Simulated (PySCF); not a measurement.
Gas-phase reaction: 3 C4H8 (1-butene) ⇌ 2 C4H10 (n-butane) + 2 C2H2 (acetylene)

Computed with PySCF (xtb for GFN2) and rigid-rotor harmonic-oscillator thermochemistry at 1 bar. Table values come from the NASA 1993 polynomials. † marks an energy on the PBE0/def2-TZVP geometry and frequencies; other levels use their own. 6-31G* has spherical d functions here. All species are closed-shell singlets. B3LYP is the form with VWN-RPA correlation.

```csv
level,"ΔH°(298 K), kJ"
table,206.4
B3LYP/6-31G*,231.7
BLYP/def2-TZVP†,195.5
GFN2-xTB,…
M06-2X/def2-TZVP†,210.2
PBE/def2-SVP,254.3
PBE0/def2-SVP†,…
r2SCAN/def2-TZVP†,232.8
LDA/def2-TZVP†,…
ωB97X-V/def2-TZVP†,…
```

Question: Fill in the missing entries.

Answer: 
- GFN2-xTB, ΔH°(298 K), kJ: 178.9
- PBE0/def2-SVP†, ΔH°(298 K), kJ: 258.0
- LDA/def2-TZVP†, ΔH°(298 K), kJ: 283.1
- ωB97X-V/def2-TZVP†, ΔH°(298 K), kJ: 224.1
